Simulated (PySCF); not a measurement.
C₃H₃N₃, SMILES c1cnncn1, point group Cs.

Level: PBE0/pcSseg-1 in PySCF (density fitting, grid level 2); geometry and Hessian at that level, cubic constants and property derivatives from steps of ±0.6 along each species' dimensionless normal coordinates, second-order vibrational perturbation theory. The parent has the commonest isotopes.

Equilibrium geometry (Å):

| atom | x | y | z |
| --- | --- | --- | --- |
| C1 | -0.8412 | -0.6444 | 0.1536 |
| C2 | -0.9636 | 0.7153 | -0.1227 |
| N3 | 0.1026 | 1.4802 | -0.3200 |
| N4 | 1.2985 | 0.9213 | -0.2486 |
| C5 | 1.3721 | -0.3785 | 0.0173 |
| N6 | 0.3512 | -1.2105 | 0.2267 |
| H7 | -1.7135 | -1.2783 | 0.3166 |
| H8 | -1.9293 | 1.2125 | -0.1898 |
| H9 | 2.3774 | -0.7936 | 0.0660 |

(1) How much do zero-point and thermal motion change the parent's shieldings?

(2) And the bond lengths, in the parent and with ¹⁵N at 4?

The study (147 SCF points, 117 basis functions) took 16 min on 1 thread of AMD EPYC 7R13 (shared host) (rough), peak memory 0.6 GiB, launched as `OMP_NUM_THREADS=1 python ens_run.py task.json out`.

## Answers

(1) 
| atom | σe (ppm) | anharmonic part, 0 K | harmonic part, 0 K | Δσ at 0 K | Δσ at 250 K | Δσ at 400 K |
| --- | --- | --- | --- | --- | --- | --- |
| C1 | 33.35 | -1.26 | -2.05 | -3.31 | -3.23 | -3.18 |
| C2 | 27.62 | -1.29 | -2.08 | -3.36 | -3.27 | -3.20 |
| N3 | -236.87 | -2.91 | -3.96 | -6.87 | -6.48 | -6.19 |
| N4 | -185.77 | -2.88 | -4.62 | -7.50 | -7.03 | -6.57 |
| C5 | 19.54 | -1.45 | -1.50 | -2.95 | -2.87 | -2.80 |
| N6 | -66.30 | -3.08 | -4.23 | -7.31 | -7.07 | -6.90 |
| H7 | 22.92 | -0.12 | -0.28 | -0.41 | -0.40 | -0.40 |
| H8 | 21.90 | -0.11 | -0.27 | -0.38 | -0.38 | -0.38 |
| H9 | 21.44 | -0.12 | -0.29 | -0.42 | -0.41 | -0.41 |

(2) 
| bond | re (Å) | ⟨r⟩ at 0 K | between mean positions | ⟨r⟩, labelled |
| --- | --- | --- | --- | --- |
| C1–C2 | 1.3929 | 1.4009 | 1.3985 | 1.4009 |
| C2–N3 | 1.3269 | 1.3338 | 1.3313 | 1.3338 |
| N3–N4 | 1.3219 | 1.3288 | 1.3264 | 1.3287 |
| N4–C5 | 1.3288 | 1.3360 | 1.3336 | 1.3359 |
| C5–N6 | 1.3335 | 1.3404 | 1.3380 | 1.3404 |
| N6–C1 | 1.3220 | 1.3284 | 1.3259 | 1.3284 |
| C1–H7 | 1.0905 | 1.1112 | 1.0953 | 1.1112 |
| C2–H8 | 1.0882 | 1.1087 | 1.0929 | 1.1087 |
| C5–H9 | 1.0887 | 1.1094 | 1.0940 | 1.1094 |
